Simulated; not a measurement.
Input file:

```yaml
crystal:
  periodic: [false, false, false]
  atoms:
    - {symbol: Be, position_ang: [0.000000, -0.283133, 0.075071]}
    - {symbol: H, position_ang: [0.000000, 1.743976, -1.665738]}
    - {symbol: H, position_ang: [0.000000, 0.787570, 0.994516]}
basis:
  gaussian: {orbitals: cc-pVQZ}
total_charge: 1
magnetization: {spin_polarized: false, initial_magnetization: 1}
correlation: {method: ccsdt, electrons: outside_noble_gas}
```

```sh
$ dft run in.yaml --threads 1 --pin off --events-out ev --progress --plain --max-ram 2393MiB
```

Output:

```
1330 factors; integrals over basis functions are off by at most 1.7e-7 eV
mean field evaluation 1: about -416.9863 eV, gradient 8.0e0 eV
mean field evaluation 2: about -416.9865 eV, gradient 8.0e0 eV
mean field evaluation 4: about -417.7798 eV, gradient 7.8e-1 eV
mean field evaluation 8: about -417.7897 eV, gradient 2.1e-1 eV
mean field evaluation 16: about -417.7799 eV, gradient 7.8e-1 eV
mean field -417.79092855 eV, -15.3535334353 hartree, gradient 4.0e-6 eV, S^2 0.750000; 0 other end points of the search recorded, 0 dependent functions left out
1 core orbitals not correlated: weight in the atoms' cores, before any rotation towards them, 1.000 or more for the frozen orbitals, at most 0.000 for the correlated occupied ones
reference -417.79092855 eV, -15.3535334353 hartree; 2, 1 occupied and 112, 113 virtual orbitals, 1330 factors
Error: with its amplitudes the run needs 2.47 GiB of memory by its plan, which may be too low or too high, and 2.33 GiB are given
refused for memory
```

The run gave no result to rely on (out of memory).

Ran on 1 thread of Arm Neoverse V1, shared host: 6.5 s wall, 0.19 GiB peak host memory.
